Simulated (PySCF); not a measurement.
Molecule: `InChI=1S/C3H3N3/c1-2-5-6-3-4-1/h1-3H`.

Bonds (- single, = double, # triple, : aromatic): C1:C2 1.398 Å, C2:N3 1.327 Å, N3:N4 1.317 Å, N4:C5 1.329 Å, C5:N6 1.333 Å, N6:C1 1.322 Å. C1 carries H7; C2 carries H8; C5 carries H9.

Geometry PBE0-D3(BJ)/def2-SVP throughout; GIAO in PySCF 2.14, gas phase, one conformer, non-relativistic; equivalent atoms averaged; functional PBE0.

Question: How do the shifts δ (against TMS, NH3 at the same level) depend on the basis set? (ppm; last column core-seconds on shared hosts with different chips, so compare them loosely)

Answer: 
```csv
basis set,functions,C5,C2,C1,N3,N4,N6,H9,H8,H7,core-s
STO-3G,33,127.3,122.3,117.3,344.6,328.9,237.7,10.91,10.10,8.95,2.3
6-31G,60,154.6,149.3,140.1,469.1,425.3,300.4,10.60,10.16,8.96,4.6
pcSseg-0,60,174.6,169.1,156.5,554.2,499.5,340.9,10.99,10.44,9.03,3.7
6-31G*,90,153.2,146.1,140.7,440.8,396.2,288.1,9.92,9.29,8.31,6.6
def2-SVP,99,156.4,150.2,143.7,474.3,426.8,308.1,9.64,9.22,8.13,6.9
cc-pVDZ,99,157.8,151.4,145.4,465.6,421.1,310.6,9.85,9.34,8.32,7.2
pcSseg-1,117,164.8,157.4,151.9,500.9,450.5,332.1,9.91,9.44,8.44,15
aug-cc-pVDZ,165,158.9,150.7,146.2,459.3,412.8,307.2,10.11,9.64,8.62,13
"6-311+G(2d,p)",180,162.8,155.3,150.5,482.2,432.7,320.9,10.00,9.55,8.55,16
def2-TZVP,204,164.3,157.1,152.2,492.7,442.4,328.1,9.96,9.55,8.50,20
cc-pVTZ,222,163.3,156.0,151.0,488.6,439.0,326.9,9.92,9.53,8.47,21
IGLO-III,240,167.8,160.6,155.7,496.7,445.9,331.2,10.00,9.55,8.54,24
pcSseg-2,258,169.1,161.9,156.8,503.3,451.7,334.1,9.97,9.54,8.50,25
```

Question: Which nucleus moves most, in ppm?

Answer: N3 (pyridine-type ring nitrogen): from 344.6 ppm with STO-3G to 554.2 ppm with pcSseg-0. The smallest spread is 0.90 ppm, at H7. Proton shifts span only some 12 ppm, so a few tenths of a ppm matter as much there as several ppm in carbon.

Question: Taking the largest basis, pcSseg-2 (258 functions), as the yardstick, rank the others by their worst heavy-atom deviation.

Answer: pcSseg-1 4.9 ppm (117 functions), IGLO-III 6.6 ppm (240 functions), def2-TZVP 10.6 ppm (204 functions), cc-pVTZ 14.7 ppm (222 functions), 6-311+G(2d,p) 21.1 ppm (180 functions), def2-SVP 29.0 ppm (99 functions), 6-31G 34.2 ppm (60 functions), cc-pVDZ 37.7 ppm (99 functions), aug-cc-pVDZ 43.9 ppm (165 functions), pcSseg-0 50.9 ppm (60 functions), 6-31G* 62.5 ppm (90 functions), STO-3G 158.7 ppm (33 functions).

A small basis that lands close on one nucleus may do so by chance; judge by the trend and by all nuclei.

Hardware for the timed runs behind this: one thread of Arm Neoverse N1 or Intel Xeon 6975P-C (where recorded). Some machines were shared with other jobs.
